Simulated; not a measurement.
**CHF4 radical: a reaction over two bond lengths**

A grid of calculations on CHF₄, spin multiplicity 2, to see where the energy is lowest and how it rises around there.

The runs use an electronic-structure code; UKS r2SCAN0-D4/def2-SVP.

## 1. Reference: CHF₄ radical by itself

The input, input.yaml:

```yaml
crystal:
  periodic: [false, false, false]
  atoms:
    - { symbol: H, position_ang: [-0.066336, -0.761698, -0.52384] }
    - { symbol: F, position_ang: [-0.210659, -1.730667, -1.214586] }
    - { symbol: C, position_ang: [0.045748, 0.381244, 0.267377] }
    - { symbol: F, position_ang: [1.11848, 0.230559, 1.02811] }
    - { symbol: F, position_ang: [0.170572, 1.414617, -0.550263] }
    - { symbol: F, position_ang: [-1.057705, 0.465945, 0.993201] }
magnetization:
  spin_polarized: true
  initial_magnetization: 1
basis:
  gaussian: { orbitals: def2-SVP }
hamiltonian:
  xc: { name: r2SCAN0 }
  dispersion: d4
output:
  forces: true
relax:
  f_tol: 0.02
  max_steps: 120
  constraints: [{ distance: [0, 2] }, { distance: [0, 1] }]
  escape_saddle: false
```

Run with:

```sh
$ dft run input.yaml --threads 1 --pin off --max-ram 2560MiB --backend cpu --events-out ev --progress --plain --runs-dir out
```

The log of the run (excerpt; [...] marks lines left out):

```text
Warning: RAYON_NUM_THREADS=1 ignored (pool sized by the plan → 1); use --threads N
[...]
Functional definition: r2SCAN0
[...]
787 factors; integrals over basis functions are off by at most 2.5e-4 eV
[...]
mean field -11901.90689496 eV, -437.3870109875 hartree, gradient 3.7e-5 eV, S^2 0.764232; 0 other end points of the search recorded, 0 dependent functions left out
[...]
reference -11901.90689743 eV, -437.3870110783 hartree; 22, 21 occupied and 53, 54 virtual orbitals, 787 factors
relax step   1: F+E_penalty+E_count = -11901.92502140 eV  Δ(F+E_penalty+E_count) = +0.000e0 eV  max|allowed force component| = 1.116e0 eV/Å  Δτ_max = 0.0000 Å  (32 SCF iters, accepted)
[...]
relax step   3: F+E_penalty+E_count = -11901.97321063 eV  Δ(F+E_penalty+E_count) = -6.703e-3 eV  max|allowed force component| = 2.317e-2 eV/Å  Δτ_max = 0.0085 Å  (37 SCF iters, accepted)
[...]
relax step   4: F+E_penalty+E_count = -11901.97323482 eV  Δ(F+E_penalty+E_count) = -2.419e-5 eV  max|allowed force component| = 2.121e-3 eV/Å  Δτ_max = 0.0007 Å  (29 SCF iters, accepted)
  distance H 0 - C 2 held at 1.394598 Å   reaction = +7.4269e-1 eV/Å
  distance H 0 - F 1 held at 1.198691 Å   reaction = +2.9019e0 eV/Å
787 factors; integrals over basis functions are off by at most 2.5e-4 eV
mean field -11901.95507608 eV, -437.3887816110 hartree, gradient 1.2e-5 eV, S^2 0.763739; 1 other end points of the search recorded, 0 dependent functions left out
[...]
reference -11901.95507856 eV, -437.3887817023 hartree; 22, 21 occupied and 53, 54 virtual orbitals, 787 factors
Total energy: -11901.97323731 eV, -437.3894490239 hartree
Atom 0 at    -0.064800    -0.757449    -0.520440 Å, force    -0.293332    -1.735855    -1.251616 eV/Å
Atom 1 at    -0.211267    -1.725733    -1.211694 Å, force     0.353181     2.344642     1.673125 eV/Å
Atom 2 at     0.046216     0.385805     0.270477 Å, force    -0.060539    -0.608312    -0.421756 eV/Å
Atom 3 at     1.100156     0.234780     1.016276 Å, force    -0.000003     0.000416     0.000299 eV/Å
Atom 4 at     0.168453     1.397605    -0.535759 Å, force     0.000222    -0.000454     0.000132 eV/Å
Atom 5 at    -1.038657     0.464992     0.981138 Å, force     0.000471    -0.000437    -0.000184 eV/Å
Dipole moment:     0.052093     0.370551     0.262936 e Å
```

Run time: 32 s. Hardware: 1 thread of Arm Neoverse V1, shared host; peak memory 0.23 GiB.

Step by step:

| step | energy from step 1 (eV) | largest force component (eV/Å) |
| --- | --- | --- |
| 1 | 0.0000 | 1.1160 |
| 2 | -0.0415 | 0.4124 |
| 3 | -0.0482 | 0.0232 |
| 4 | -0.0482 | 0.0021 |

Bonds that changed most:

| bond | before (Å) | after (Å) | change (Å) |
| --- | --- | --- | --- |
| C3–F6 | 1.323 | 1.299 | -0.024 |
| C3–F5 | 1.324 | 1.299 | -0.024 |
| C3–F4 | 1.324 | 1.300 | -0.024 |

## 2. Plan of the scan

The axes are (1) distance H1–C3 (bond that forms): 7 values from 0.963 to 2.763 Å; (2) distance H1–F2 (bond that breaks): 7 values from 0.819 to 2.019 Å.

Relaxed at each point: all other coordinates. Energies count from a guessed transition structure relaxed with its forming and breaking bonds held. Points are written as (first, second).

Below, 3 of the grid's runs; all are launched alike.

## 3. Point (0.963 Å, 1.774 Å)

The input, input.yaml:

```yaml
crystal:
  periodic: [false, false, false]
  atoms:
    - { symbol: H, position_ang: [-0.05475, -0.505231, -0.35147] }
    - { symbol: F, position_ang: [-0.215398, -1.953928, -1.362681] }
    - { symbol: C, position_ang: [0.031216, 0.281854, 0.196686] }
    - { symbol: F, position_ang: [1.067436, 0.266986, 1.009842] }
    - { symbol: F, position_ang: [0.168708, 1.403104, -0.480812] }
    - { symbol: F, position_ang: [-0.997113, 0.507216, 0.988435] }
magnetization:
  spin_polarized: true
  initial_magnetization: 1
basis:
  gaussian: { orbitals: def2-SVP }
hamiltonian:
  xc: { name: r2SCAN0 }
  dispersion: d4
output:
  forces: true
relax:
  f_tol: 0.02
  max_steps: 50
  escape_saddle: false
  constraints: [{ distance: [0, 2] }, { distance: [0, 1] }]
```

Run with:

```sh
$ dft run input.yaml --threads 1 --pin off --max-ram 2560MiB --backend cpu --events-out ev --progress --plain --runs-dir out
```

The log of the run:

```text
Warning: RAYON_NUM_THREADS=1 ignored (pool sized by the plan → 1); use --threads N
The last accepted step is kept in <dir> (removed where the run ends without a failure and the disk answers)
Engine: dft, aarch64-unknown-linux-gnu
[... 1 set-up line as earlier in the session ...]
  parameter a = 0.25
  parameter k0 = 0.174
  parameter k1 = 0.065
  parameter a1 = 4.9479
  exchange = (1 - a)*r2scan_x(k0 = k0, k1 = k1, a1 = a1) + a*exact_x
  correlation = r2scan_c
779 factors; integrals over basis functions are off by at most 3.7e-4 eV
mean field evaluation 1: about -11898.2606 eV, gradient 2.4e1 eV
mean field evaluation 2: about -11898.4160 eV, gradient 2.9e1 eV
mean field evaluation 4: about -11901.0437 eV, gradient 2.5e0 eV
mean field evaluation 8: about -11901.1063 eV, gradient 7.8e-2 eV
mean field evaluation 16: about -11901.1063 eV, gradient 2.9e-4 eV
mean field evaluation 32: about -11901.1063 eV, gradient 6.0e-6 eV
mean field -11901.10633765 eV, -437.3575910490 hartree, gradient 6.0e-6 eV, S^2 0.752317; 4 other end points of the search recorded, 0 dependent functions left out
the calculation of the forces begins
reference -11901.10634029 eV, -437.3575911461 hartree; 22, 21 occupied and 53, 54 virtual orbitals, 779 factors
relax step   1: F+E_penalty+E_count = -11901.12402927 eV  Δ(F+E_penalty+E_count) = +0.000e0 eV  max|allowed force component| = 1.552e0 eV/Å  Δτ_max = 0.0000 Å  (143 SCF iters, accepted)
  distance H 0 - C 2 held at 0.962999 Å   reaction = -8.9843e0 eV/Å
  distance H 0 - F 1 held at 1.774001 Å   reaction = -1.1217e0 eV/Å
these checks for a lower state are left out or cut short: starts, cluster_reference, orbital_swaps, neighbouring_geometries, increment
779 factors; integrals over basis functions are off by at most 3.8e-4 eV
mean field evaluation 64: about -11901.2790 eV, gradient 7.1e-8 eV
mean field -11901.27903373 eV, -437.3639375131 hartree, gradient 4.4e-8 eV, S^2 0.752423; 0 other end points of the search recorded, 0 dependent functions left out
the calculation of the forces begins
reference -11901.27903636 eV, -437.3639376095 hartree; 22, 21 occupied and 53, 54 virtual orbitals, 779 factors
relax step   2: F+E_penalty+E_count = -11901.29678372 eV  Δ(F+E_penalty+E_count) = -1.728e-1 eV  max|allowed force component| = 3.884e-1 eV/Å  Δτ_max = 0.0414 Å  (114 SCF iters, accepted)
  distance H 0 - C 2 held at 0.962999 Å   reaction = -7.9195e0 eV/Å
  distance H 0 - F 1 held at 1.774001 Å   reaction = -5.3181e-1 eV/Å
these checks for a lower state are left out or cut short: starts, cluster_reference, orbital_swaps, neighbouring_geometries, increment
779 factors; integrals over basis functions are off by at most 3.8e-4 eV
mean field -11901.29885495 eV, -437.3646659292 hartree, gradient 1.9e-7 eV, S^2 0.752497; 0 other end points of the search recorded, 0 dependent functions left out
the calculation of the forces begins
reference -11901.29885757 eV, -437.3646660255 hartree; 22, 21 occupied and 53, 54 virtual orbitals, 779 factors
relax step   3: F+E_penalty+E_count = -11901.31663899 eV  Δ(F+E_penalty+E_count) = -1.986e-2 eV  max|allowed force component| = 2.617e-2 eV/Å  Δτ_max = 0.0193 Å  (98 SCF iters, accepted)
  distance H 0 - C 2 held at 0.962999 Å   reaction = -7.2549e0 eV/Å
  distance H 0 - F 1 held at 1.774001 Å   reaction = -1.5881e-1 eV/Å
these checks for a lower state are left out or cut short: starts, cluster_reference, orbital_swaps, neighbouring_geometries, increment
779 factors; integrals over basis functions are off by at most 3.8e-4 eV
mean field evaluation 96: about -11901.2989 eV, gradient 8.4e-6 eV
mean field -11901.29886987 eV, -437.3646664777 hartree, gradient 1.8e-7 eV, S^2 0.752499; 0 other end points of the search recorded, 0 dependent functions left out
the calculation of the forces begins
reference -11901.29887249 eV, -437.3646665740 hartree; 22, 21 occupied and 53, 54 virtual orbitals, 779 factors
relax step   4: F+E_penalty+E_count = -11901.31665466 eV  Δ(F+E_penalty+E_count) = -1.567e-5 eV  max|allowed force component| = 1.559e-2 eV/Å  Δτ_max = 0.0009 Å  (93 SCF iters, accepted)
  distance H 0 - C 2 held at 0.962999 Å   reaction = -7.2359e0 eV/Å
  distance H 0 - F 1 held at 1.774001 Å   reaction = -1.4739e-1 eV/Å
779 factors; integrals over basis functions are off by at most 3.8e-4 eV
mean field evaluation 128: about -11901.2989 eV, gradient 4.0e-6 eV
mean field -11901.29886987 eV, -437.3646664777 hartree, gradient 1.8e-7 eV, S^2 0.752499; 5 other end points of the search recorded, 0 dependent functions left out
the calculation of the forces begins
reference -11901.29887249 eV, -437.3646665740 hartree; 22, 21 occupied and 53, 54 virtual orbitals, 779 factors
Total energy: -11901.31665728 eV, -437.3653201529 hartree
Atom 0 at    -0.050569    -0.469697    -0.326441 Å, force    -0.631046    -5.799609    -4.036814 eV/Å
Atom 1 at    -0.211714    -1.918124    -1.337959 Å, force    -0.013970    -0.125069    -0.087399 eV/Å
Atom 2 at     0.035146     0.317524     0.221560 Å, force     0.643854     5.910180     4.114489 eV/Å
Atom 3 at     1.097143     0.215906     1.002262 Å, force     0.014955    -0.002026     0.010623 eV/Å
Atom 4 at     0.167801     1.390375    -0.539355 Å, force     0.001794     0.014944    -0.011404 eV/Å
Atom 5 at    -1.037707     0.464017     0.979933 Å, force    -0.015587     0.001579     0.010505 eV/Å
Dipole moment:    -0.022398    -0.206111    -0.143436 e Å
```

Run time: 2.3 min. Hardware: 1 thread of Arm Neoverse V1, shared host; peak memory 0.25 GiB.

Energy and force along the way:

| step | energy from step 1 (eV) | largest force component (eV/Å) |
| --- | --- | --- |
| 1 | 0.0000 | 1.5523 |
| 2 | -0.1728 | 0.3884 |
| 3 | -0.1926 | 0.0262 |
| 4 | -0.1926 | 0.0156 |

Bonds that changed most:

| bond | before (Å) | after (Å) | change (Å) |
| --- | --- | --- | --- |
| C3–F5 | 1.317 | 1.322 | +0.005 |
| C3–F6 | 1.317 | 1.322 | +0.005 |
| C3–F4 | 1.317 | 1.322 | +0.005 |
| H1–C3 | 0.963 | 0.963 | -0.000 |

Energy on the map's scale: 0.66 eV.

## 4. The run at (1.419 Å, 0.819 Å)

The input, input.yaml:

```yaml
crystal:
  periodic: [false, false, false]
  atoms:
    - { symbol: H, position_ang: [-0.083855, -0.832622, -0.577209] }
    - { symbol: F, position_ang: [-0.1755, -1.496648, -1.047774] }
    - { symbol: C, position_ang: [0.039619, 0.327852, 0.230019] }
    - { symbol: F, position_ang: [1.089338, 0.204468, 0.989126] }
    - { symbol: F, position_ang: [0.164545, 1.361068, -0.550517] }
    - { symbol: F, position_ang: [-1.034046, 0.435881, 0.956355] }
magnetization:
  spin_polarized: true
  initial_magnetization: 1
basis:
  gaussian: { orbitals: def2-SVP }
hamiltonian:
  xc: { name: r2SCAN0 }
  dispersion: d4
output:
  forces: true
relax:
  f_tol: 0.02
  max_steps: 50
  escape_saddle: false
  constraints: [{ distance: [0, 2] }, { distance: [0, 1] }]
```

Run with:

```sh
$ dft run input.yaml --threads 1 --pin off --max-ram 2560MiB --backend cpu --events-out ev --progress --plain --runs-dir out
```

The log of the run (excerpt; [...] marks lines left out):

```text
Warning: RAYON_NUM_THREADS=1 ignored (pool sized by the plan → 1); use --threads N
[...]
[... 1 set-up line as earlier in the session ...]
[...]
776 factors; integrals over basis functions are off by at most 2.8e-4 eV
[...]
mean field -11901.63002409 eV, -437.3768361706 hartree, gradient 6.1e-5 eV, S^2 0.753497; 0 other end points of the search recorded, 0 dependent functions left out
[...]
reference -11901.63002659 eV, -437.3768362625 hartree; 22, 21 occupied and 53, 54 virtual orbitals, 776 factors
relax step   1: F+E_penalty+E_count = -11901.64847663 eV  Δ(F+E_penalty+E_count) = +0.000e0 eV  max|allowed force component| = 4.396e-1 eV/Å  Δτ_max = 0.0000 Å  (27 SCF iters, accepted)
[...]
relax step   2: F+E_penalty+E_count = -11901.66694319 eV  Δ(F+E_penalty+E_count) = -1.847e-2 eV  max|allowed force component| = 3.620e-2 eV/Å  Δτ_max = 0.0185 Å  (31 SCF iters, accepted)
[...]
776 factors; integrals over basis functions are off by at most 2.8e-4 eV
[...]
mean field -11901.64862417 eV, -437.3775197112 hartree, gradient 1.2e-5 eV, S^2 0.753465; 1 other end points of the search recorded, 0 dependent functions left out
[...]
reference -11901.64862667 eV, -437.3775198030 hartree; 22, 21 occupied and 53, 54 virtual orbitals, 776 factors
Total energy: -11901.66709500 eV, -437.3781985015 hartree
Atom 0 at    -0.084401    -0.819340    -0.568772 Å, force     0.980007     7.127329     5.049938 eV/Å
Atom 1 at    -0.171755    -1.484599    -1.038410 Å, force    -1.247721    -9.579443    -6.758449 eV/Å
Atom 2 at     0.040495     0.340745     0.238796 Å, force     0.272559     2.447602     1.707410 eV/Å
Atom 3 at     1.097795     0.186127     0.984648 Å, force    -0.001545    -0.000573    -0.001319 eV/Å
Atom 4 at     0.164067     1.355349    -0.569077 Å, force    -0.000324     0.002781    -0.000480 eV/Å
Atom 5 at    -1.046100     0.421717     0.952815 Å, force    -0.002975     0.002304     0.002900 eV/Å
Dipole moment:     0.031757     0.243124     0.171575 e Å
```

Run time: 24 s. Hardware: 1 thread of Arm Neoverse V1, shared host; peak memory 0.23 GiB.

Step by step:

| step | energy from step 1 (eV) | largest force component (eV/Å) |
| --- | --- | --- |
| 1 | 0.0000 | 0.4396 |
| 2 | -0.0185 | 0.0362 |
| 3 | -0.0186 | 0.0135 |

Bonds that changed most:

| bond | before (Å) | after (Å) | change (Å) |
| --- | --- | --- | --- |
| C3–F6 | 1.301 | 1.303 | +0.002 |
| C3–F5 | 1.301 | 1.303 | +0.002 |
| C3–F4 | 1.301 | 1.303 | +0.002 |
| H1–F2 | 0.819 | 0.819 | +0.000 |

That is 0.31 eV from the zero.

## 5. Grid point (2.396 Å, 0.947 Å)

The input, input.yaml:

```yaml
crystal:
  periodic: [false, false, false]
  atoms:
    - { symbol: H, position_ang: [0.157301, -1.435851, -0.782677] }
    - { symbol: F, position_ang: [-0.564908, -1.571274, -1.380074] }
    - { symbol: C, position_ang: [0.12852, 0.606638, 0.469613] }
    - { symbol: F, position_ang: [1.149887, 0.617732, 1.282793] }
    - { symbol: F, position_ang: [0.177042, 1.383893, -0.571612] }
    - { symbol: F, position_ang: [-1.047741, 0.398861, 0.981955] }
magnetization:
  spin_polarized: true
  initial_magnetization: 1
basis:
  gaussian: { orbitals: def2-SVP }
hamiltonian:
  xc: { name: r2SCAN0 }
  dispersion: d4
output:
  forces: true
relax:
  f_tol: 0.02
  max_steps: 50
  escape_saddle: false
  constraints: [{ distance: [0, 2] }, { distance: [0, 1] }]
```

Run with:

```sh
$ dft run input.yaml --threads 1 --pin off --max-ram 2560MiB --backend cpu --events-out ev --progress --plain --runs-dir out
```

The log of the run (excerpt; [...] marks lines left out):

```text
Warning: RAYON_NUM_THREADS=1 ignored (pool sized by the plan → 1); use --threads N
[...]
[... 1 set-up line as earlier in the session ...]
[...]
780 factors; integrals over basis functions are off by at most 3.6e-4 eV
[...]
mean field -11902.35216516 eV, -437.4033743656 hartree, gradient 1.6e-5 eV, S^2 0.753332; 0 other end points of the search recorded, 0 dependent functions left out
[...]
reference -11902.35216844 eV, -437.4033744862 hartree; 22, 21 occupied and 53, 54 virtual orbitals, 780 factors
relax step   1: F+E_penalty+E_count = -11902.36993098 eV  Δ(F+E_penalty+E_count) = +0.000e0 eV  max|allowed force component| = 1.672e0 eV/Å  Δτ_max = 0.0000 Å  (28 SCF iters, accepted)
[...]
relax step   7: F+E_penalty+E_count = -11902.76155612 eV  Δ(F+E_penalty+E_count) = -9.409e-4 eV  max|allowed force component| = 1.438e-2 eV/Å  Δτ_max = 0.0439 Å  (32 SCF iters, accepted)
[...]
780 factors; integrals over basis functions are off by at most 3.6e-4 eV
mean field -11902.74376347 eV, -437.4177653379 hartree, gradient 9.7e-6 eV, S^2 0.752752; 1 other end points of the search recorded, 0 dependent functions left out
[...]
reference -11902.74376686 eV, -437.4177654624 hartree; 22, 21 occupied and 53, 54 virtual orbitals, 780 factors
Total energy: -11902.76163913 eV, -437.4184222564 hartree
Atom 0 at     0.160823    -1.546409    -0.832005 Å, force    -1.354879     0.133201    -0.970110 eV/Å
Atom 1 at    -0.613986    -1.435051    -1.364996 Å, force     1.354892    -0.195677     0.931511 eV/Å
Atom 2 at     0.180335     0.483938     0.440051 Å, force     0.004621     0.076593     0.047401 eV/Å
Atom 3 at     1.084928     0.794344     1.333942 Å, force    -0.007884    -0.006650    -0.011224 eV/Å
Atom 4 at     0.188785     1.324105    -0.554552 Å, force    -0.002230    -0.008136     0.008370 eV/Å
Atom 5 at    -1.000784     0.379073     0.977557 Å, force     0.005480     0.000668    -0.005949 eV/Å
Dipole moment:     0.306311    -0.105146     0.173097 e Å
```

Wall time 55 s (1 thread of Arm Neoverse V1, shared host); peak memory 0.23 GiB.

Energy on the map's scale: −0.79 eV.

## 6. All points together

39 points were computed, and 10 have no value (skipped by design, atoms too close, or no result). Energies in eV, from a guessed transition structure relaxed with its forming and breaking bonds held:

| distance H1–F2 (bond that breaks) (Å) ↓, distance H1–C3 (bond that forms) (Å) → | 0.963 | 1.155 | 1.419 | 1.720 | 2.047 | 2.396 | 2.763 |
| --- | --- | --- | --- | --- | --- | --- | --- |
| 2.019 | 0.59 | 0.23 | 1.13 | 2.42 | – | – | – |
| 1.774 | 0.66 | 0.24 | 1.03 | 2.18 | 3.04 | – | – |
| 1.542 | 0.72 | 0.19 | 0.81 | 1.72 | 2.35 | 2.67 | – |
| 1.324 | 0.87 | 0.10 | 0.38 | 0.90 | 1.23 | 1.37 | – |
| 1.123 | 1.26 | 0.04 | −0.21 | −0.12 | −0.02 | 0.01 | – |
| 0.947 | 2.33 | 0.45 | −0.44 | −0.70 | −0.76 | −0.79 | – |
| 0.819 | 4.27 | 1.71 | 0.31 | −0.21 | −0.37 | −0.43 | – |

The dipole moment (D) at each point:

```csv
"distance H1–F2 (bond that breaks) (Å) ↓, distance H1–C3 (bond that forms) (Å) →",0.963,1.155,1.419,1.720,2.047,2.396,2.763
2.019,1.65,1.27,0.76,1.05,–,–,–
1.774,1.21,0.75,0.79,1.63,1.96,–,–
1.542,0.73,0.06,1.27,2.25,2.45,2.23,–
1.324,0.06,0.77,1.95,2.64,2.54,2.30,–
1.123,0.51,1.31,2.26,2.71,2.16,2.03,–
0.947,0.61,1.26,1.88,2.12,1.77,1.76,–
0.819,0.36,0.93,1.44,1.66,1.51,1.56,–
```

## 7. Summary of results

```
                                            quantity                                                                               value
                                        lowest point                                                        (2.396 Å, 0.947 Å), −0.79 eV
highest computed point (blank points may lie higher)                                        (0.963 Å, 0.819 Å), 5.06 eV above the lowest
                                   dipole moment (D)  0.06 at (0.963 Å, 1.324 Å) to 2.71 at (1.720 Å, 1.123 Å); 1.76 at the lowest point
                             time for the whole task                                                     51 min on 1 thread, shared host
```

What this shows: The lowest computed point is at (2.396 Å, 0.947 Å), −0.79 eV from a guessed transition structure relaxed with its forming and breaking bonds held. The highest computed point, (0.963 Å, 0.819 Å), lies 5.06 eV above the lowest.
